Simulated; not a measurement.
`FC/N=C/Cl` + H₂O → `O/C=N/CF` + HCl at 600 K and 1 bar (formal hydrolysis of a C–Cl bond).

Isolated molecules relaxed with PBE0-D4/def2-TZVP; ΔE leaves out vibrations. CCSD(T)/CBS is the MP2 limit (def2-TZVPP, def2-QZVPP) plus CCSD(T) − MP2 in def2-TZVPP, frozen cores. This one scheme is used for every species. Double bonds are as drawn, so ΔE can hold a change between cis and trans. One conformer a species, not always the lowest.

```
    species  CCSD(T)/CBS energy (Eh)  H − E (kJ/mol)  S (J/(mol·K))
`FC/N=C/Cl`               -692.14754           184.6          377.0
        H₂O                -76.37941            76.8          212.8
 `O/C=N/CF`               -308.15677           224.6          371.4
        HCl               -460.38127            35.4          207.2
```

H − E and S are ideal-gas, rigid-rotor, harmonic terms from PBE0-D4/def2-TZVP, for one conformer and one mirror image of each species. 1 Eh = 2625.50 kJ/mol, R = 8.31446 J/(mol·K).

Problem. By hand: ΔE, ΔH, ΔS and ΔG.

Solution. ΔE = (-308.15677) + (-460.38127) − (-692.14754) − (-76.37941) = -0.01109 Eh = -29.1 kJ/mol. Δ(H − E) = 224.6 + 35.4 − 184.6 − 76.8 = -1.4, so ΔH = -30.5 kJ/mol. ΔS = 371.4 + 207.2 − 377.0 − 212.8 = -11.2 J/(mol·K). ΔG = -30.5 − 600 × (-11.2)/1000 = -23.8 kJ/mol.

Problem. By hand: the equilibrium constant, and the temperature at which ΔG would vanish if ΔH and ΔS stayed fixed.

Solution. log₁₀ K = −ΔG/(RT ln 10) = 2.1. ΔG = 0 at ΔH/ΔS = 2723 K, far beyond where these terms or the molecules hold.

The number of gas molecules stays the same, so ΔS is small and ΔH decides. A doubt of 5 kJ/mol in ΔE shifts log₁₀ K by 0.4 here. Other conformers and mirror images would add mixing entropy, several J/(mol·K) or more a flexible species. These are equilibria of isolated gas molecules and say nothing of rates. Largest T1 diagnostic: 0.013 (customary marks: 0.02 for closed shells, 0.045 for open ones).

Wall-clock times of runs on species here (2 to 9 atoms): CCSD(T)/def2-QZVPP single point (2 runs), 0.95 to 1.4 s each; PBE0-D4/def2-TZVPP single point (4 runs), 0.2 to 3.2 s each; PBE0-D4/def2-TZVP relaxation (4 runs), 0.65 to 33 s each; MP2/def2-QZVPP single point (2 runs), 23 s each; CCSD(T)/def2-TZVPP single point (4 runs), 0.25 s to 2.3 min each; PBE0-D4/def2-TZVP vibrational analysis (4 runs), 0.8 s to 2.2 min each. They ran on 2 threads of Arm Neoverse V1 (where recorded). Some hosts were shared, and the program was a development build.
